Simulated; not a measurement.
Breaking the C1–C2 bond in C2H2 (SMILES C#C) (multiplicity 1 held, fragments rigid). Energies count from the point at 1.197 Å.
Geometry at that point (charge 0, multiplicity 1):
```xyz
4

C      0.0000     0.0000    -0.5984
C      0.0000     0.0000     0.5984
H      0.0000     0.0000    -1.6611
H      0.0000     0.0000     1.6611
```

R- and RO- levels are restricted; in cc, def2 and unpolarised 6-31G sets they are followed outwards from rest. U- levels take the lowest unrestricted solution at each point, which mixes spins at long bonds. Left out are points that failed, MP2 points that dive below the minimum, coupled-cluster points behind a jump of the amplitudes or a sharp parting from full CI or MRCI, small-basis points behind a change of solution, and semi-empirical points at long bonds. Curves can end on different states.

Correlated levels freeze the cores.

Codes used: unnamed code (Gaussian orbitals). Values without a source in brackets are computed.

Energies in eV.

```
R (Å)  R-HF/cc-pVDZ  U-HF/cc-pVDZ  R-MP2/cc-pVDZ  U-MP2/cc-pVDZ  R-CCSDT/cc-pVDZ
-----  ------------  ------------  -------------  -------------  ---------------
0.957          5.44          5.44           6.32           6.32             6.34
1.077          1.02          1.02           1.49           1.49             1.49
1.197          0.00          0.00           0.00           0.00             0.00
1.316          0.79          0.64           0.25           1.23             0.27
1.436          2.48          1.67           1.33           3.05             1.41
1.616          5.70          3.34           3.42           5.36             3.67
1.795          9.02          4.80           5.33           7.27             5.84
2.094         13.95          6.32           7.24           9.45             7.95
2.394         17.84          6.90           7.28          10.35             7.51
2.753         21.29          7.11           5.14          10.69             6.51
3.231      left out          7.17       left out          10.79         left out
3.830      left out          7.19       left out          10.82         left out
```

Doubts at one or more of the structures used: a restricted determinant that unrestricted orbitals would lower (R-HF/cc-pVDZ, R-MP2/cc-pVDZ, R-CCSDT/cc-pVDZ); a spin-contaminated determinant (U-HF/cc-pVDZ, U-MP2/cc-pVDZ); other coupled-cluster roots lie near (R-CCSDT/cc-pVDZ); T1 above 0.05 (R-CCSDT/cc-pVDZ).

The program is an electronic-structure code.
